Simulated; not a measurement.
System: V, charge 0, quartet.

Property: first ionisation energy (V+ (quintet) against V (quartet)), in eV. UHF or UKS for unpaired electrons; spin-orbit terms are left out. The -DK rows use spin-free X2C, correlate 3s3p of the metal (1s2s2p frozen) and give its partners the cc-pVXZ-DK valence sets. CBS(X,Y): correlation extrapolated as X^-3, Hartree-Fock from the larger set. A bracket is a step between two methods taken in the basis named. The functionals are non-relativistic, so their misses hold any scalar relativity. Double hybrids freeze cores in their MP2 part. Open-shell metal atoms are single determinants of the lowest configuration found, not pure terms.

Measured: 6.75 eV (NIST values in pymatgen's periodic table), between the lowest fine-structure levels.

```
level                                                                       program  first ionisation energy (eV)  error against that value
--------------------------------------------------------------------------  -------  ----------------------------  ------------------------
PBE/def2-TZVPD                                                              unnamed                          6.29                     -0.46
PBE0/def2-TZVPD                                                             unnamed                          6.10                     -0.65
B2PLYP/def2-TZVPD                                                           unnamed                          6.42                     -0.33
B2GP-PLYP/def2-TZVPD                                                        unnamed                          6.40                     -0.35
MP2/cc-pwCVQZ-DK                                                            unnamed                          6.29                     -0.46
CCSD(T)/cc-pwCVQZ-DK                                                        unnamed                          6.76                      0.01
CCSD(T)/CBS(cc-pwCVTZ-DK,cc-pwCVQZ-DK)                                      unnamed                          6.74                     -0.01
CCSDT(Q)/cc-pwCVTZ-DK                                                       unnamed                          6.80                      0.05
CCSD(T)/CBS(cc-pwCVTZ-DK,cc-pwCVQZ-DK) + [CCSDT(Q) - CCSD(T)]/cc-pwCVTZ-DK  unnamed                          6.76                      0.01
```

The program is a first-principles code.
